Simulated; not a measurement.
Job for the program: R-B3LYP/def2-TZVPPD on CH4 (SMILES C) with ghost functions, monomers drawn apart or pushed together. Files ending in .json are basis or fitting sets from the Basis Set Exchange.

Input:
```yaml
crystal:
  periodic: [false, false, false]
  atoms:
    - {symbol: C, position_ang: [-0.20440649, -0.04430182, -0.29071696]}
    - {symbol: H, position_ang: [0.37230030, -0.09913342, -1.21308321]}
    - {symbol: H, position_ang: [-0.75803661, 0.89371268, -0.26659162]}
    - {symbol: H, position_ang: [-0.90208411, -0.88016963, -0.25156153]}
    - {symbol: H, position_ang: [0.46781400, -0.09127708, 0.56443765]}
basis:
  gaussian:
    orbitals: def2-TZVPPD.json
    ghost_atoms:
      - {symbol: C, position_ang: [1.54430905, -0.02188554, 4.83657478]}
      - {symbol: C, position_ang: [0.25426660, 0.05534776, 4.69328990]}
      - {symbol: C, position_ang: [-1.03463323, 0.13250582, 4.54396872]}
      - {symbol: H, position_ang: [2.04278320, -0.97856020, 4.94282390]}
      - {symbol: H, position_ang: [2.16284980, 0.86808381, 4.85524201]}
      - {symbol: H, position_ang: [-1.48601214, 0.11553454, 3.55885202]}
      - {symbol: H, position_ang: [-1.69661302, 0.21627805, 5.39807674]}
hamiltonian:
  xc: {name: B3LYP}
scf: {lower_state_search: off}
```

It printed:

```
WARN dft: RAYON_NUM_THREADS=1 ignored (pool sized by the plan → 1); use --threads N
Functional definition: B3LYP
these checks for a lower state are left out or cut short: stability, starts, cluster_reference, orbital_swaps, neighbouring_geometries, increment
integrals: 0.14 GiB planned
1086 factors; their error is unknown
mean field: 1.42 GiB planned
mean field evaluation 1: about -1097.5704 eV, gradient 5.0e1 eV
mean field evaluation 2: about -1095.3982 eV, gradient 5.4e1 eV
mean field evaluation 4: about -1103.1394 eV, gradient 6.3e-2 eV
mean field evaluation 8: about -1103.1267 eV, gradient 1.7e-3 eV
mean field -1103.12671666 eV, -40.5391591113 hartree, gradient 2.7e-6 eV, S^2 0.000000; 0 other end points of the search recorded, 0 dependent functions left out
reference -1103.12690828 eV, -40.5391661530 hartree; 5, 5 occupied and 279, 279 virtual orbitals, 1086 factors
Total energy: -1103.12690828 eV, -40.5391661530 hartree
Checks for a lower state left out: stability, starts, cluster_reference, orbital_swaps, neighbouring_geometries, increment
```

The run converged.

Cost: about 4 core-seconds (a rough figure).
